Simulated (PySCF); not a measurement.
**[CF3]− (SMILES F[C-](F)F) at CCSDTQ/STO-3G**

Aim: the energy change on altering one bond length of [CF3]− at CCSDTQ/STO-3G, from 2 runs. The job is set up through a Python script.

The results are computed with PySCF 2.14.0.

19 further runs of the same task are left out: 7 that didn't finish, 12 set aside as unsound or not needed.

## Step 1: The system as given

[CF3]−: 4 atoms, total charge -1, spin state singlet. SMILES: `F[C-](F)F`. The shape is that of a PBE0-D4/def2-TZVPD optimisation.

Bond lengths: F1–C2 1.420 Å, C2–F3 1.420 Å, C2–F4 1.420 Å. Angles: F1–C2–F3 100.0°, F1–C2–F4 100.0°, F3–C2–F4 100.0°.

## Step 2: The energy at CCSDTQ/STO-3G

File calc.py:

```python
from pyscf import gto, cc

system = gto.M(
    atom='''
F     -2.309434     0.073321     0.627200
C     -0.126045    -0.189917    -0.909903
F      1.266494    -1.954733     0.555013
F      1.169174     2.071329    -0.272499
''',
    verbose=4,
    max_memory=1860,
    charge=-1,
    unit='bohr',
    basis='sto-3g',
)

hf = system.RHF()
hf.conv_tol = 1e-10
hf.kernel()
if not hf.converged:
    hf = hf.newton().run(hf.mo_coeff, hf.mo_occ)

mycc = cc.CCSDTQ(hf, frozen=4)
mycc.kernel()
energy = mycc.e_tot
print('Final energy', energy)
```

Launch:

```bash
OMP_NUM_THREADS=1 python calc.py
```

What it wrote:

```text
PySCF version 2.14.0

[INPUT] num. atoms = 4
[INPUT] num. electrons = 34
[INPUT] charge = -1
[INPUT] spin (= nelec alpha-beta = 2S) = 0
[INPUT] symmetry False subgroup None
[INPUT] Mole.unit = bohr
[INPUT] Symbol           X                Y                Z      unit          X                Y                Z       unit  Magmom
[INPUT]  1 F     -1.222099842924   0.038799802282   0.331899946689 AA   -2.309434000000   0.073321000000   0.627200000000 Bohr   0.0
[INPUT]  2 C     -0.066700141550  -0.100499748366  -0.481499931748 AA   -0.126045000000  -0.189917000000  -0.909903000000 Bohr   0.0
[INPUT]  3 F      0.670199762567  -1.034400157033   0.293700231364 AA    1.266494000000  -1.954733000000   0.555013000000 Bohr   0.0
[INPUT]  4 F      0.618700236400   1.096100103118  -0.144200260798 AA    1.169174000000   2.071329000000  -0.272499000000 Bohr   0.0

nuclear repulsion = 119.483226529159
number of shells = 12
number of NR pGTOs = 60
number of NR cGTOs = 20
basis = sto-3g
ecp = {}

******** <class 'pyscf.scf.hf.RHF'> ********
method = RHF
initial guess = minao
damping factor = 0
level_shift factor = 0
DIIS = <class 'pyscf.scf.diis.CDIIS'>
diis_start_cycle = 1
diis_space = 8
diis_damp = 0
SCF conv_tol = 1e-10
SCF conv_tol_grad = None
SCF max_cycles = 50
direct_scf = True
direct_scf_tol = 1e-13
Set gradient conv threshold to 1e-05
Initial guess from minao.
init E= -331.315732566798
  HOMO = -0.195686405648205  LUMO = 0.350048207237653  gap/eV = 14.85020
cycle= 1 E= -331.194660163969  delta_E= 0.121  |g|= 0.514  |ddm|= 2.51
  HOMO = 0.0577903704136982  LUMO = 0.840894901763902  gap/eV = 21.30936
cycle= 2 E= -331.307623427788  delta_E= -0.113  |g|= 0.128  |ddm|= 0.914
  HOMO = 0.101089563145534  LUMO = 0.926551680594917  gap/eV = 22.46197
cycle= 3 E= -331.314878517535  delta_E= -0.00726  |g|= 0.0408  |ddm|= 0.197
  HOMO = 0.0983054853012811  LUMO = 0.935477552026014  gap/eV = 22.78061
cycle= 4 E= -331.316344789058  delta_E= -0.00147  |g|= 0.00249  |ddm|= 0.163
  HOMO = 0.0995021848368262  LUMO = 0.935037112954215  gap/eV = 22.73606
cycle= 5 E= -331.316349291659  delta_E= -4.5e-06  |g|= 0.000583  |ddm|= 0.00739
  HOMO = 0.0991999002860443  LUMO = 0.935130591239707  gap/eV = 22.74683
cycle= 6 E= -331.316349566411  delta_E= -2.75e-07  |g|= 0.000103  |ddm|= 0.00186
  HOMO = 0.0992689544302507  LUMO = 0.935098763494721  gap/eV = 22.74409
cycle= 7 E= -331.316349574357  delta_E= -7.95e-09  |g|= 1.76e-05  |ddm|= 0.000309
  HOMO = 0.0992621943940979  LUMO = 0.935104342688467  gap/eV = 22.74442
cycle= 8 E= -331.316349574559  delta_E= -2.02e-10  |g|= 3.24e-06  |ddm|= 4.07e-05
  HOMO = 0.0992621528623375  LUMO = 0.935104804483926  gap/eV = 22.74444
cycle= 9 E= -331.316349574567  delta_E= -7.62e-12  |g|= 1.62e-07  |ddm|= 8.73e-06
  HOMO = 0.0992621317532095  LUMO = 0.93510483252324  gap/eV = 22.74444
Extra cycle  E= -331.316349574566  delta_E= 5.12e-13  |g|= 4.74e-08  |ddm|= 2.67e-07
converged SCF energy = -331.316349574566

******** <class 'pyscf.cc.rccsdtq.RCCSDTQ'> ********
RCCSDTQ nocc = 13, nmo = 16
Allocating only the i<=j<=k<=l part of the T4 amplitude in memory
frozen orbitals 4
max_cycle = 50
conv_tol = 1e-07
conv_tol_normt = 1e-06
diis with the T4 amplitude
diis_space = 6
diis_start_cycle = 0
diis_start_energy_diff = 1e+09
einsum_backend: numpy
_make_eris_incore_RCCSDTQ
blksize  4
Approximate memory usage estimate
    Symmetrized T4 memory     144 KB
    ERIs memory               512 KB
    T1-ERIs memory            512 KB
    Intermediates memory      214 KB
    Block workspace           324 KB
    T4 einsum buffer          324 KB
Init t2, MP2 energy = -331.390949299205  E_corr(MP2) -0.074599724639
Init E_corr(RCCSDTQ) = -0.0745997246385934
cycle =  1  E_corr(RCCSDTQ) = -0.088316167168  dE = -1.371644252971e-02  norm(d tamps) = 5.85102522e-02
cycle =  2  E_corr(RCCSDTQ) = -0.096765918255  dE = -8.449751086339e-03  norm(d tamps) = 2.49194459e-02
cycle =  3  E_corr(RCCSDTQ) = -0.098147141625  dE = -1.381223370031e-03  norm(d tamps) = 1.38615516e-02
cycle =  4  E_corr(RCCSDTQ) = -0.100690287394  dE = -2.543145768843e-03  norm(d tamps) = 7.66452187e-03
cycle =  5  E_corr(RCCSDTQ) = -0.100813731898  dE = -1.234445049168e-04  norm(d tamps) = 2.50176403e-03
cycle =  6  E_corr(RCCSDTQ) = -0.100775542818  dE =  3.818908047173e-05  norm(d tamps) = 1.29943139e-03
cycle =  7  E_corr(RCCSDTQ) = -0.100763659193  dE =  1.188362536900e-05  norm(d tamps) = 2.95619377e-04
cycle =  8  E_corr(RCCSDTQ) = -0.100758305278  dE =  5.353914998465e-06  norm(d tamps) = 1.10300077e-04
cycle =  9  E_corr(RCCSDTQ) = -0.100755106394  dE =  3.198883928093e-06  norm(d tamps) = 5.17326163e-05
cycle = 10  E_corr(RCCSDTQ) = -0.100754905050  dE =  2.013439343723e-07  norm(d tamps) = 2.18114398e-05
cycle = 11  E_corr(RCCSDTQ) = -0.100755208102  dE = -3.030518834352e-07  norm(d tamps) = 7.12998578e-06
cycle = 12  E_corr(RCCSDTQ) = -0.100755558328  dE = -3.502265843863e-07  norm(d tamps) = 3.77766904e-06
cycle = 13  E_corr(RCCSDTQ) = -0.100755770569  dE = -2.122409626382e-07  norm(d tamps) = 2.30115258e-06
cycle = 14  E_corr(RCCSDTQ) = -0.100755888354  dE = -1.177846411515e-07  norm(d tamps) = 9.61402732e-07
cycle = 15  E_corr(RCCSDTQ) = -0.100755920095  dE = -3.174154455943e-08  norm(d tamps) = 5.23367401e-07
RCCSDTQ converged
E(RCCSDTQ) = -331.4171054946615   E_corr = -0.1007559200953531
E_corr(same-spin) = -0.0106379406950563
E_corr(oppo-spin) = -0.0901179794002968
Final energy -331.4171054946615
```

Wall time 28 s (1 thread of Intel Xeon Platinum 8488C (Sapphire Rapids), shared host); peak memory 0.18 GiB.

## Step 3: The distorted shape

File job.py:

```python
from pyscf import gto, cc

mol = gto.M(
    atom='F -1.453164 0.066658 0.494569; C -0.066700 -0.100500 -0.481500; F 0.670200 -1.034400 0.293700; F 0.618700 1.096100 -0.144200',
    basis='sto-3g',
    max_memory=1860,
    verbose=3,
    charge=-1,
)

hf = mol.RHF()
hf.conv_tol = 1e-10
hf.kernel()
if not hf.converged:
    hf = hf.newton().run(hf.mo_coeff, hf.mo_occ)

mycc = cc.CCSDTQ(hf, frozen=4)
mycc.kernel()
energy = mycc.e_tot
print('Final energy', energy)
```

Launch:

```bash
OMP_NUM_THREADS=1 python job.py
```

What it wrote:

```text
converged SCF energy = -331.273983675743
_make_eris_incore_RCCSDTQ
RCCSDTQ converged
E(RCCSDTQ) = -331.3962619343845   E_corr = -0.1222782586412836
E_corr(same-spin) = -0.0116594262017549
E_corr(oppo-spin) = -0.110618832439529
Final energy -331.39626193438454
```

Wall time 44 s (1 thread of Intel Xeon Platinum 8488C (Sapphire Rapids), shared host); peak memory 0.18 GiB.

## Step 4: What came out

Level: CCSDTQ/STO-3G, 4 core orbitals frozen.

| quantity | value |
| --- | --- |
| first shape: total energy | -331.41711 Eh |
| first shape: HOMO energy (Hartree–Fock orbitals) | 2.70 eV |
| first shape: LUMO energy (Hartree–Fock orbitals) | 25.45 eV |
| first shape: HOMO–LUMO gap (to an unbound level, set by the basis) | 22.74 eV |
| first shape: correlation energy (4 core orbitals frozen) | -100.8 mEh |
| first shape: T1 diagnostic | 0.008 |
| distorted shape: total energy | -331.39626 Eh |
| distorted shape: HOMO energy (Hartree–Fock orbitals) | 2.04 eV |
| distorted shape: LUMO energy (Hartree–Fock orbitals) | 20.35 eV |
| distorted shape: HOMO–LUMO gap (to an unbound level, set by the basis) | 18.31 eV |
| distorted shape: correlation energy (4 core orbitals frozen) | -122.3 mEh |
| distorted shape: T1 diagnostic | 0.011 |
| energy change with the F1–C2 bond stretched from 1.420 to 1.704 Å | 0.567 eV |

With the F1–C2 bond stretched from 1.420 to 1.704 Å the energy rises by 0.57 eV (54.7 kJ/mol). The first shape isn't relaxed at this level, so the change isn't measured from a minimum. The minimal basis adds a large error of its own. Mulliken charges (first shape) of the mean-field density run from -0.33 on F3 to -0.02 on C2. The HOMO (first shape) lies at positive energy, 2.70 eV: the electron is unbound at this level or held by a compact basis; values depend on the basis. Mulliken charges (distorted shape) of the mean-field density run from -0.38 on F1 to -0.02 on C2. The HOMO (distorted shape) lies at positive energy, 2.04 eV: the electron is unbound at this level or held by a compact basis; values depend on the basis.
